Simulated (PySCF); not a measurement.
`O=C/C=C\[O-]`, [C$_{3}$H$_{3}$O$_{2}$]-, charge -1

Geometry:
```
atom   x (Å)   y (Å)   z (Å)
  O1  -2.367  -0.491  -0.221
  C2  -1.298   0.074   0.054
  C3   0.008  -0.399  -0.171
  C4   1.176   0.310   0.174
  O5   1.303   1.420   0.709
  H6  -1.329   1.076   0.537
  H7   0.129  -1.373  -0.641
  H8   2.115  -0.248  -0.093
```

Total charge -1.

Method used: TDDFT CAM-B3LYP/aug-cc-pVTZ excited states, vertical, gas phase in PySCF 2.14.0. Geometry: PBE0-D3(BJ)/def2-TZVP.

For a gas-phase anion, states above the detachment energy (about 2.4 eV, taken as minus the energy of the highest occupied orbital) lie in the continuum and depend on the basis.

(1) How strongly do the lowest singlets absorb one photon, and two photons of half the energy?

Answers

(1) δ for parallel linear polarisation; σ at the peak of a Lorentzian of half width 0.1 eV, single beam; Ω is circular over linear.
| state | E (eV) | f | photon λ (nm) | δ (au) | σ (GM) | Ω | main |
| --- | --- | --- | --- | --- | --- | --- | --- |
| S1 | 3.57 | 0.009 | 694 | 226 | 1.05 | 1.50 | HOMO→LUMO 0.87 |
| S2 | 4.05 | 0.000 | 612 | 28.3 | 0.17 | 1.50 | HOMO→LUMO+1 0.54, HOMO→LUMO+2 0.34 |
| S3 | 4.13 | 0.001 | 600 | 44.4 | 0.28 | 1.50 | HOMO→LUMO+2 0.53, HOMO→LUMO+1 0.34 |
| S4 | 4.15 | 0.001 | 597 | 4.54 | 0.03 | 1.50 | HOMO−1→LUMO+4 0.58, HOMO−1→LUMO+6 0.14 |
| S5 | 4.29 | 0.022 | 578 | 550 | 3.71 | 0.87 | HOMO−1→LUMO 0.78 |
| S6 | 4.58 | 0.017 | 542 | 114 | 0.88 | 0.71 | HOMO−1→LUMO+1 0.38, HOMO−1→LUMO+2 0.31 |

Among these, the strongest one-photon state is S5, the strongest two-photon state S5.

Time and hardware: the PySCF run behind this (8 atoms in its input) took 46 s on one thread of Arm Neoverse V1. The host was shared with other jobs, which can slow a run.
